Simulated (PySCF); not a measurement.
Isomers of C5H11P, mass 102.060 u with the commonest isotopes. The calculation used CAM-B3LYP/def2-SVPD in PySCF (dipole) on a GFN2-xTB geometry, gas phase. One conformer each, none proved a minimum here; rigid rotors.

Problem. Order these by out-of-plane moment Σ m c² = (Ia + Ib − Ic)/2, largest first.
A. `[CH2:1]=[P:2][C@H:3]([CH3:4])[CH2:5][CH3:6]` with C1–P2–C3–C4 -88°, P2–C3–C5–C6 -66°
B. `[CH2:1]1[CH2:2][CH2:3][PH:4][CH2:5][CH2:6]1` with C6–C1–C2–C3 64°, C1–C2–C3–P4 -61°, C2–C3–P4–C5 50°, C3–P4–C5–C6 -50°
C. `[H]/[P:3]=[C:2](/[CH3:1])[CH:4]([CH3:5])[CH3:6]` with C1–C2–C4–C5 -77°
D. `[CH2:1]=[CH:2][P:3]([CH3:4])[CH2:5][CH3:6]` with C1–C2–P3–C4 -135°, C2–P3–C5–C6 -74°

Solution. C (47.73 u·Å²), A (25.92 u·Å²), D (24.14 u·Å²), B (16.92 u·Å²).

Problem. Order these by rotational constant A, smallest first.
A. `[CH2:1]=[CH:2][CH2:3][PH:4][CH2:5][CH3:6]` with C1–C2–C3–P4 -109°, C2–C3–P4–C5 165°, C3–P4–C5–C6 -169°
B. `[CH2:1]1[CH2:2][CH2:3][PH:4][CH2:5][CH2:6]1` with C6–C1–C2–C3 64°, C1–C2–C3–P4 -61°, C2–C3–P4–C5 50°, C3–P4–C5–C6 -50°
C. `[CH2:1]=[P:2][C@H:3]([CH3:4])[CH2:5][CH3:6]` with C1–P2–C3–C4 -88°, P2–C3–C5–C6 -66°
D. `[CH2:1]=[CH:2][P:3]([CH3:4])[CH2:5][CH3:6]` with C1–C2–P3–C4 -135°, C2–P3–C5–C6 -74°
E. `[H]/[P:3]=[C:2](/[CH3:1])[CH:4]([CH3:5])[CH3:6]` with C1–C2–C4–C5 -77°

Solution. D (2993 MHz), C (3675 MHz), B (3913 MHz), E (3992 MHz), A (8886 MHz).

Problem. Order these by radius of gyration √(Σ m r²/M), smallest first.
A. `[CH2:1]=[P:2][C@H:3]([CH3:4])[CH2:5][CH3:6]` with C1–P2–C3–C4 -88°, P2–C3–C5–C6 -66°
B. `[CH2:1]=[CH:2][CH2:3][PH:4][CH2:5][CH3:6]` with C1–C2–C3–P4 -109°, C2–C3–P4–C5 165°, C3–P4–C5–C6 -169°
C. `[CH2:1]1[CH2:2][CH2:3][PH:4][CH2:5][CH2:6]1` with C6–C1–C2–C3 64°, C1–C2–C3–P4 -61°, C2–C3–P4–C5 50°, C3–P4–C5–C6 -50°

Solution. C (1.675 Å), A (1.859 Å), B (2.165 Å).

```tsv
SMILES	point group	Ia (u·Å²)	Ib (u·Å²)	Ic (u·Å²)	κ	μa (D)	μb (D)	μc (D)
C=P[C@H](C)CC	C1	137.52	241.27	326.95	-0.48	0.56	0.65	0.93
[H]/P=C(/C)C(C)C	C1	126.60	273.31	304.45	-0.84	1.86	0.21	0.05
C=CCPCC	C1	56.87	447.41	452.62	-1.00	0.38	1.21	0.04
C=CP(C)CC	C1	168.84	202.58	323.13	0.30	0.12	0.07	1.16
C1CCPCC1	Cs	129.17	174.24	269.58	0.01	1.50	0.00	0.02
```

Cost: 5 timed runs behind this (TDDFT CAM-B3LYP/def2-SVPD; inputs of 17 atoms) took 38 to 91 s of wall time each (median 72 s), on one thread of Arm Neoverse V1 (where recorded). Some hosts were shared, so the times are rough.
